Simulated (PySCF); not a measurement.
CH5Si, charge -1, singlet, at the geometry of the source list (in this run its highest filled SCF level lies above zero, so its values depend strongly on the basis, on diffuse functions most of all); CCSD(T)/def2-SV(P) run with PySCF.

Here is a job for PySCF.
```python
from pyscf import gto, scf, cc

mol = gto.Mole()
mol.atom = '''
    C     0.00000000    0.19874800   -0.78725300
    Si    0.00000000    0.19874800    1.09291600
    H     0.00000000   -0.82101400   -1.17915000
    H    -0.88314000    0.70862900   -1.17915000
    H     0.88314000    0.70862900   -1.17915000
    H    -1.20484400   -0.49686900    1.61589500
    H     1.20484400   -0.49686900    1.61589500
'''
mol.basis = 'def2-sv(p)'
mol.charge = -1
mol.verbose = 5
mol.cart = True
mol.build()

mf = scf.RHF(mol)
mf.kernel()

mycc = cc.CCSD(mf)
mycc.kernel()
et = mycc.ccsd_t()
print('E(CCSD(T)) = %.10f' % (mycc.e_tot + et))
mf.analyze()
```

Q: Predict the main parts of the log of this PySCF run.

A: 
```
PySCF version 2.14.0

[INPUT] verbose = 5
[INPUT] max_memory = 4000
[INPUT] num. atoms = 7
[INPUT] num. electrons = 26
[INPUT] charge = -1
[INPUT] spin (= nelec alpha-beta = 2S) = 0
[INPUT] symmetry False subgroup None
[INPUT] Mole.unit = angstrom
[INPUT] Cartesian GTO integrals (6d 10f)
[INPUT] Symbol           X                Y                Z      unit          X                Y                Z       unit  Magmom
[...]
[INPUT] ---------------- BASIS SET ----------------
[INPUT] l, kappa, [nprim/nctr], expnt,             c_1 c_2 ...
[INPUT] C
[...]
                                186.29004992      0.040638409211
                                42.251176346      0.18025593888
                                11.676557932      0.46315121755
                                3.5930506482      0.44087173314
[...]
                                2.0103545142      0.21117025112
                                0.54771004707     0.51328172114
[...]
[INPUT] Si
[...]
                                1038.4346419      0.0099966546241
                                235.8758148       0.044910165101
                                66.069385169      0.1146363854
                                20.247945761      0.10280063858
[...]
                                3.6370788192      -0.43028836252
                                1.4002048599      -0.41382774969
[...]
                                41.907258846      0.043399431982
                                12.955294367      0.15632019351
                                4.4383267393      0.29419996982
                                1.5462247904      0.23536823814
[...]
[INPUT] H
[...]
                                1.9622572         0.13796524
                                0.44453796        0.47831935
[...]
nuclear repulsion = 55.6378959245586
number of shells = 24
number of NR pGTOs = 82
number of NR cGTOs = 44
basis = def2-sv(p)
ecp = {}

******** <class 'pyscf.scf.hf.RHF'> ********
method = RHF
initial guess = minao
damping factor = 0
level_shift factor = 0
DIIS = <class 'pyscf.scf.diis.CDIIS'>
diis_start_cycle = 1
diis_space = 8
diis_damp = 0
SCF conv_tol = 1e-09
SCF conv_tol_grad = None
SCF max_cycles = 50
direct_scf = True
direct_scf_tol = 1e-13
Set gradient conv threshold to 3.16228e-05
Initial guess from minao.
E1 = -564.4585763453169  E2 = 179.44559166163967  Ecoul = 206.5780893504985  Exc = -27.13249768885882
init E= -329.375088759119
cond(S) = 756.6052441588207
[...]
  mo_energy =
[-68.71859488 -11.31795998  -6.11803412  -4.21285282  -4.21270717
  -4.20971958  -1.24888207  -0.73911971  -0.50375349  -0.49131641
  -0.37746189  -0.35705383  -0.11229444   0.10429321   0.16510691
   0.17060695   0.20917205   0.21401485   0.21476954   0.30557322
   0.45614712   0.51348817   0.54347718   0.54582636   0.57972465
   0.66608089   0.71963477   0.72355097   0.79265757   0.80699888
   0.81013754   0.83073062   0.87920583   0.8928094    1.04095907
   1.11365404   1.12513751   1.94658989   1.94844375   2.30128085
   2.38523537   2.38646177   2.44021446   5.37422716]
E1 = -572.5310019424513  E2 = 187.41128518019775  Ecoul = 214.91724534505641  Exc = -27.505960164858664
cycle= 1 E= -329.481820837695  delta_E= -0.107  |g|= 0.256  |ddm|= 2.42
[...]
  mo_energy =
[-6.83627602e+01 -1.09859406e+01 -5.74477130e+00 -3.85265786e+00
 -3.85230700e+00 -3.85017364e+00 -7.32986351e-01 -4.04423098e-01
 -3.60425761e-01 -3.57123034e-01 -2.01539397e-01 -2.00528300e-01
  3.75760956e-02  3.44171926e-01  4.24803422e-01  4.25187361e-01
  4.53062330e-01  4.53685477e-01  4.93654680e-01  5.44585628e-01
  7.07167356e-01  7.71484412e-01  8.05625626e-01  8.08945359e-01
  8.65107606e-01  9.78795475e-01  1.01720046e+00  1.04374961e+00
  1.07062430e+00  1.09891233e+00  1.10457765e+00  1.14446684e+00
  1.17178357e+00  1.20027310e+00  1.31768490e+00  1.44609939e+00
  1.45964199e+00  2.25411246e+00  2.25653060e+00  2.63435385e+00
  2.68657400e+00  2.68865370e+00  2.77509629e+00  5.71309030e+00]
[...]
converged SCF energy = -329.513091153112
E(CCSD) = -329.7894372619745  E_corr = -0.2763461088622207
E(CCSD(T)) = -329.7964844091
Total Energy =                        -329.513091153112214
[...]
1 Si 3dxx        0.48119  -0.00000  -0.00557   0.00000  -0.44897
1 Si 3dxy        0.00000   0.67764  -0.00000  -0.02795   0.00000
1 Si 3dxz       -0.00000  -0.44947   0.00000   0.18512  -0.00000
1 Si 3dyy        0.20352   0.00000   0.02397  -0.00000  -0.43781
1 Si 3dyz       -0.14149   0.00000   0.18274  -0.00000   0.00824
1 Si 3dzz       -0.64092   0.00000   0.01578  -0.00000  -0.26212
2  H 1s         -0.04920   0.00000   0.00345  -0.00000  -0.01803
2  H 2s          0.11548  -0.00000  -0.00196   0.00000   0.03016
3  H 1s         -0.02930  -0.02841  -0.00101   0.00238  -0.01508
3  H 2s          0.10886  -0.00185  -0.00080  -0.00528   0.02344
4  H 1s         -0.02930   0.02841  -0.00101  -0.00238  -0.01508
4  H 2s          0.10886   0.00185  -0.00080   0.00528   0.02344
5  H 1s         -0.10635  -0.18487  -0.00019   0.00041  -0.00438
5  H 2s          0.17592   0.29042  -0.01937  -0.03034  -0.01987
6  H 1s         -0.10635   0.18487  -0.00019  -0.00041  -0.00438
6  H 2s          0.17592  -0.29042  -0.01937   0.03034  -0.01987
               #41       #42       #43       #44
0  C 1s          0.00000  -0.00002  -0.00012   0.00117
0  C 2s          0.00000  -0.00147   0.00157   0.04930
0  C 3s          0.00000  -0.00483   0.04738  -0.00560
0  C 2px         0.03432   0.00000   0.00000  -0.00000
0  C 2py        -0.00000   0.03411   0.00143  -0.00008
0  C 2pz         0.00000  -0.00142   0.01031  -0.00423
0  C 3px         0.15039   0.00000  -0.00000  -0.00000
0  C 3py        -0.00000   0.13708   0.00245   0.00068
0  C 3pz         0.00000  -0.00988   0.08367  -0.01688
0  C 3dxx       -0.00000   0.57833  -0.25700  -0.57275
0  C 3dxy        0.78858   0.00000   0.00000   0.00000
0  C 3dxz       -0.56171  -0.00000   0.00000  -0.00000
0  C 3dyy        0.00000  -0.54383  -0.29284  -0.57308
0  C 3dyz        0.00000  -0.55945  -0.00893  -0.00004
0  C 3dzz        0.00000  -0.03292   0.50785  -0.57986
1 Si 1s         -0.00000   0.00000   0.00074  -0.00005
1 Si 2s          0.00000  -0.00000   0.00076   0.00005
1 Si 3s          0.00000  -0.00071   0.01145  -0.00496
1 Si 4s         -0.00000   0.00700   0.09445   0.02071
1 Si 2px        -0.00014  -0.00000   0.00000  -0.00000
1 Si 2py         0.00000  -0.00010   0.00067  -0.00004
1 Si 2pz        -0.00000   0.00005  -0.00057   0.00017
1 Si 3px         0.00891   0.00000  -0.00000  -0.00000
1 Si 3py        -0.00000   0.00859  -0.00477   0.00024
1 Si 3pz         0.00000  -0.00260   0.02338   0.00589
1 Si 4px        -0.02083  -0.00000   0.00000  -0.00000
1 Si 4py         0.00000  -0.01835  -0.00144  -0.00198
1 Si 4pz        -0.00000   0.00441  -0.07156  -0.01078
1 Si 3dxx        0.00000  -0.01725  -0.35738   0.01024
1 Si 3dxy       -0.01283  -0.00000   0.00000  -0.00000
1 Si 3dxz       -0.00645  -0.00000  -0.00000  -0.00000
1 Si 3dyy       -0.00000   0.00581  -0.35402   0.00933
1 Si 3dyz        0.00000  -0.00810   0.00212  -0.00025
1 Si 3dzz       -0.00000   0.00597  -0.55879   0.02464
2  H 1s         -0.00000   0.06098   0.01097  -0.01162
2  H 2s          0.00000  -0.13906  -0.01034   0.02981
3  H 1s          0.05307  -0.03118   0.00868  -0.01161
3  H 2s         -0.12732   0.06942  -0.00480   0.03017
4  H 1s         -0.05307  -0.03118   0.00868  -0.01161
4  H 2s          0.12732   0.06942  -0.00480   0.03017
5  H 1s          0.00336   0.00265  -0.01297   0.00067
5  H 2s         -0.00382  -0.00570   0.00452  -0.00280
6  H 1s         -0.00336   0.00265  -0.01297   0.00067
6  H 2s          0.00382  -0.00570   0.00452  -0.00280
 ** Mulliken pop on meta-lowdin orthogonal AOs  **
 ** Mulliken pop  **
 ** Mulliken atomic charges  **
charge of    0C =     -0.46456
charge of    1Si =     -0.27388
charge of    2H =      0.02709
charge of    3H =      0.05608
charge of    4H =      0.05608
charge of    5H =     -0.20040
charge of    6H =     -0.20040

WARN: System has nonzero charge -1; the dipole moment is origin-dependent.
Location of origin: [0. 0. 0.]

Dipole moment(X, Y, Z, Debye):  0.00000, -2.20974, -5.78967
```
